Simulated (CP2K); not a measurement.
# BH3 (SMILES B): AM1

Aim: the energy change on altering one bond length of BH3 at AM1, from 2 runs. 

Program for the calculation: CP2K 2026.2.

2 further runs of the same task are left out: 2 set aside as unsound or not needed.

## Step 1: The molecule

BH3: 4 atoms, total charge 0, spin state singlet. As SMILES, `B`. Geometry: relaxed at PBE0-D4/def2-TZVP.

Bond lengths: B1–H2 1.193 Å, B1–H3 1.193 Å, B1–H4 1.193 Å. Angles: H2–B1–H3 120.0°, H2–B1–H4 120.0°, H3–B1–H4 120.0°.

## Step 2: The energy at AM1

Contents of qs.inp:

```
&GLOBAL
  PROJECT_NAME qs
  RUN_TYPE ENERGY
  PRINT_LEVEL MEDIUM
&END

&FORCE_EVAL
  METHOD Quickstep
  &DFT
    CHARGE 0
    MULTIPLICITY 1
    &QS
      METHOD AM1
      EPS_DEFAULT 1.0E-10
      &SE
        &COULOMB
          CUTOFF [angstrom] 50
          RC_RANGE [angstrom] 0
        &END
        &EXCHANGE
          CUTOFF [angstrom] 50
          RC_RANGE [angstrom] 0
        &END
      &END
    &END
    &POISSON
      PERIODIC NONE
      POISSON_SOLVER ANALYTIC
    &END
    &SCF
      SCF_GUESS ATOMIC
      EPS_SCF 1.0E-06
      MAX_SCF 150
      &DIAGONALIZATION
        ALGORITHM STANDARD
      &END
      &MIXING
        METHOD DIRECT_P_MIXING
        ALPHA 0.4
      &END
    &END
    &PRINT
      &MOMENTS
        PERIODIC F
        REFERENCE COM
        MAX_MOMENT 1
      &END
      &MO ON
        ENERGIES T
        OCCUPATION_NUMBERS T
        NDIGITS 6
        &EACH
          QS_SCF 0
        &END
        ADD_LAST NUMERIC
      &END
      &HIRSHFELD OFF
      &END
    &END
  &END
  &SUBSYS
    &CELL
      ABC [angstrom] 17.6 17.9 17.2
      PERIODIC NONE
    &END
    &COORD
      UNIT bohr
      B      0.0262672    -0.0285349    -0.0096376
      H      1.8560890     0.7213085     1.0748762
      H     -0.5219424    -2.2143811     0.0812582
      H     -1.2555340     1.4076570    -1.1846693
    &END
    &TOPOLOGY
      &CENTER_COORDINATES
      &END
    &END
  &END
&END
```

The run is started by

```
OMP_NUM_THREADS=1 cp2k.psmp qs.inp > qs.out
```

What it wrote:

```text
CP2K| version string:                                       CP2K version 2026.2
[...]
 GLOBAL| Method name                                                        CP2K
[...]
 GLOBAL| Run type                                                         ENERGY
[...]
                             - Atoms:                                          4
[...]
                             - Spherical basis functions:                      7
[...]
 Number of electrons:                                                          6
[...]
     1 P_Mix/Diag. 0.40E+00    0.0     0.71713095        -2.2606411545 -2.26E+00
[...]
    13 DIIS/Diag.  0.67E-08    0.0     0.00000023        -4.0214791812 -8.57E-13
  *** SCF run converged in    13 steps ***
  Core-core repulsion energy [eV]:                            100.81898210132110
  Core Hamiltonian energy [eV]:                              -139.20184677087394
  Two-electron integral energy [eV]:                         -142.09429800479376
  Electronic energy [eV]:                                    -210.24899577327082
  Total energy [eV]:                                         -109.43001367194972
  Atomic reference energy [eV]:                               110.56912361927473
  Heat of formation [kcal/mol]:                                26.26850150732884
[...]
 SE_DIPOLE| Moment [Debye]         -0.00007610       0.00013895       0.00017190
 SE_DIPOLE| Derivative [a.u.]       0.00000000       0.00000000       0.00000000
 ENERGY| Total FORCE_EVAL ( QS ) energy [hartree]             -4.021479181242880
[...]
```

Wall time 0.2 s (1 thread of Arm Neoverse V1, shared host).

## Step 3: The distorted shape at the same level

Contents of molecule.inp:

```
&GLOBAL
  PROJECT_NAME molecule
  RUN_TYPE ENERGY
  PRINT_LEVEL MEDIUM
&END GLOBAL

&FORCE_EVAL
  METHOD Quickstep
  &DFT
    &QS
      METHOD AM1
      EPS_DEFAULT 1.0E-10
      &SE
        &COULOMB
          CUTOFF [angstrom] 50
          RC_RANGE [angstrom] 0
        &END COULOMB
        &EXCHANGE
          CUTOFF [angstrom] 50
          RC_RANGE [angstrom] 0
        &END EXCHANGE
      &END SE
    &END QS
    &POISSON
      PERIODIC NONE
      POISSON_SOLVER ANALYTIC
    &END POISSON
    &SCF
      SCF_GUESS ATOMIC
      EPS_SCF 1.0E-06
      MAX_SCF 150
      &DIAGONALIZATION
        ALGORITHM STANDARD
      &END DIAGONALIZATION
      &MIXING
        METHOD DIRECT_P_MIXING
        ALPHA 0.4
      &END MIXING
    &END SCF
    &PRINT
      &MOMENTS
        PERIODIC F
        REFERENCE COM
        MAX_MOMENT 1
      &END MOMENTS
      &MO ON
        ENERGIES T
        OCCUPATION_NUMBERS T
        NDIGITS 6
        &EACH
          QS_SCF 0
        &END EACH
        ADD_LAST NUMERIC
      &END MO
      &HIRSHFELD OFF
      &END HIRSHFELD
    &END PRINT
  &END DFT
  &SUBSYS
    &CELL
      ABC 17.6 18.5 17.2
      PERIODIC NONE
    &END CELL
    &COORD
      UNIT bohr
      B      0.3003531     1.0643145    -0.0550817
      H      2.1301749     1.8141579     1.0294321
      H     -0.5219424    -2.2143811     0.0812582
      H     -0.9814482     2.5005064    -1.2301134
    &END COORD
    &TOPOLOGY
      &CENTER_COORDINATES
      &END CENTER_COORDINATES
    &END TOPOLOGY
  &END SUBSYS
&END FORCE_EVAL
```

The run is started by

```
OMP_NUM_THREADS=1 cp2k.psmp -i molecule.inp -o molecule.out
```

What it wrote:

```text
CP2K| version string:                                       CP2K version 2026.2
[...]
 GLOBAL| Method name                                                        CP2K
[...]
 GLOBAL| Run type                                                         ENERGY
[...]
                             - Atoms:                                          4
[...]
                             - Spherical basis functions:                      7
[...]
 Number of electrons:                                                          6
[...]
     1 P_Mix/Diag. 0.40E+00    0.0     0.67614426        -2.3362319766 -2.34E+00
[...]
    13 DIIS/Diag.  0.18E-06    0.0     0.00000019        -3.9169624271 -1.31E-11
  *** SCF run converged in    13 steps ***
  Core-core repulsion energy [eV]:                             91.42076340861360
  Core Hamiltonian energy [eV]:                              -135.64175972355511
  Two-electron integral energy [eV]:                         -124.72994367982969
  Electronic energy [eV]:                                    -198.00673156346994
  Total energy [eV]:                                         -106.58596815485635
  Atomic reference energy [eV]:                               110.56912361927473
  Heat of formation [kcal/mol]:                                91.85375438666587
[...]
 SE_DIPOLE| Moment [Debye]         -0.18593666      -0.74104988       0.03096157
 SE_DIPOLE| Derivative [a.u.]       0.00000000       0.00000000       0.00000000
 ENERGY| Total FORCE_EVAL ( QS ) energy [hartree]             -3.916962427075372
[...]
```

Wall time 0.2 s (1 thread of Arm Neoverse V1, shared host).

## Step 4: Summary of results

Level: AM1.

| quantity | value |
| --- | --- |
| first shape: total energy | -4.02148 Eh |
| first shape: dipole moment | 0.00 D |
| first shape: HOMO energy | -11.85 eV |
| first shape: heat of formation | 26.3 kcal/mol |
| distorted shape: total energy | -3.91696 Eh |
| distorted shape: dipole moment | 0.76 D |
| distorted shape: HOMO energy | -9.71 eV |
| distorted shape: heat of formation | 91.9 kcal/mol |
| energy change with the B1–H3 bond stretched from 1.193 to 1.790 Å | 2.844 eV |

In words: One bond (distorted shape) is far stretched, which a spin-restricted single reference describes badly. With the B1–H3 bond stretched from 1.193 to 1.790 Å the energy rises by 2.84 eV (274 kJ/mol). The first shape isn't relaxed at this level, so the change isn't measured from a minimum. A restricted reference can't describe the breaking bond well at this length.
